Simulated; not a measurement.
SnS (Pnma, No. 62): smallest direct gap on the k points sampled by level of theory

No measured value is used here.

```tsv
level (code)	value (eV)	cell (Å³/atom)
LDA	0.62	22.70
PBE	1.12	25.65
PBE+SOC	0.90	24.09
PBEsol	0.66	23.40
PBE-D3(BJ)	0.77	23.75
HSE06	1.70	25.31
G0W0@PBEsol	1.85	24.54
```

At these levels the smallest gap is indirect and lower: LDA 0.51, PBE 0.93, PBE+SOC 0.74, PBEsol 0.56, PBE-D3(BJ) 0.65, HSE06 1.38, G0W0@PBEsol 1.07 eV. Computed values are for a static lattice. Levels without +SOC have no spin–orbit coupling; where heavier elements are present it shifts gaps, mostly down, and can invert bands.  LDA: LDA has no dispersion term either, though it tends to give short spacings of layers, chains or molecules. LDA, PBE, PBEsol, PBE-D3(BJ), HSE06: the relaxation could not lower the start's symmetry, so the cell can be a saddle point above a distorted one. PBE: for a layered or molecular solid the relaxed cell lies over 5 % above the published volume, where the minimum can be shallow. PBE, PBEsol, HSE06: the cell comes from a level without a dispersion term, which matters for the spacing of layers, chains or molecules. G0W0@PBEsol: filled d or f shells below the valence bands can shift G0W0 gaps through exchange with them, which wasn't tested here. Values are at the level's own equilibrium cell; PBE+SOC at a fixed cell, not relaxed at this level and not confirmed as the measured one; G0W0@PBEsol at a fixed cell, not relaxed at this level and not confirmed as the measured one. The gap of PBE+SOC therefore differs from that of PBE through the smaller cell as well as through spin–orbit coupling. The cell of G0W0@PBEsol also has another shape: its two short axes are nearly equal (4.09 and 4.21 Å, against 3.98 and 4.33 Å for PBE+SOC), so it is less distorted, and its gaps differ from the other levels' through the structure as well as through the method. Cutoffs and k meshes differ between the levels: with the long axis first, HSE06 has 2×6×6 points and G0W0@PBEsol at most 2×4×4, against 4×8×8 for PBE+SOC. Coarse meshes can miss the smallest direct gap, so the direct gap of G0W0@PBEsol in particular can be well too high, and its place above HSE06 isn't settled here. The program's density-functional and Hartree–Fock values are scalar-relativistic unless marked +SOC, with PAW data made under PBE.

The program is a code for electronic structure.
